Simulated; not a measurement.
Species: C$_{2}$H$_{5}$S (charge 0, doublet). SMILES: C[CH]S
Geometry from a B3LYP-D3(BJ)/def2-TZVP optimisation:
```xyz
8

C      1.5338     0.7218    -0.0560
C      0.0541     0.7144    -0.2059
S     -0.8025    -0.7472     0.1583
H     -2.0411    -0.3097    -0.1192
H     -0.4490     1.4656    -0.7967
H      1.9039     1.7455     0.0258
H      1.8495     0.1784     0.8388
H      2.0484     0.2585    -0.9100
```
Charge 0, spin multiplicity 2.

Wanted: atomisation energy, in kcal/mol. Terms: non-relativistic; spin-orbit terms left out; atomisation electronic, to ground-state atoms; frozen cores in correlated levels; dispersion terms only where a functional's name holds one; UHF or UKS for open shells. CBS(X,Y): correlation extrapolated as X^-3; Hartree-Fock from the larger set. [CCSD(T)-MP2]/basis is that difference in the basis named. Ab initio and DFT rows: single points at B3LYP-D3(BJ) geometries.

```tsv
species	coefficient	E at HF/STO-3G, Eh	E at B3LYP/def2-TZVPD, Eh
C[CH]S	-1	-470.84288	-477.42404
C atom	+2	-37.19839	-37.85953
H atom	+5	-0.46658	-0.50215
S atom	+1	-393.13022	-398.13302
```

Coupled cluster is a level with limits of its own, used here on species with T1 under 0.025 (0.045 for open shells) and stable references: RI-MP2/CBS(cc-pV(T+d)Z,cc-pV(Q+d)Z)+[CCSD(T)-MP2]/cc-pV(T+d)Z. Value to compare with, RI-MP2/CBS(cc-pV(T+d)Z,cc-pV(Q+d)Z)+[CCSD(T)-MP2]/cc-pV(T+d)Z: 667.9 kcal/mol. 1 Eh = 627.5095 kcal/mol.

Work the quantity out at each level, and compare with RI-MP2/CBS(cc-pV(T+d)Z,cc-pV(Q+d)Z)+[CCSD(T)-MP2]/cc-pV(T+d)Z.


- HF/STO-3G: the sum of coefficient times E is 0.98298 Eh, or 616.83 kcal/mol. Result: 616.8 kcal/mol. Its difference against RI-MP2/CBS(cc-pV(T+d)Z,cc-pV(Q+d)Z)+[CCSD(T)-MP2]/cc-pV(T+d)Z is -51.1 kcal/mol.
- B3LYP/def2-TZVPD: the sum of coefficient times E is 1.06121 Eh, or 665.92 kcal/mol. Result: 665.9 kcal/mol. Its difference against RI-MP2/CBS(cc-pV(T+d)Z,cc-pV(Q+d)Z)+[CCSD(T)-MP2]/cc-pV(T+d)Z is -2.0 kcal/mol.
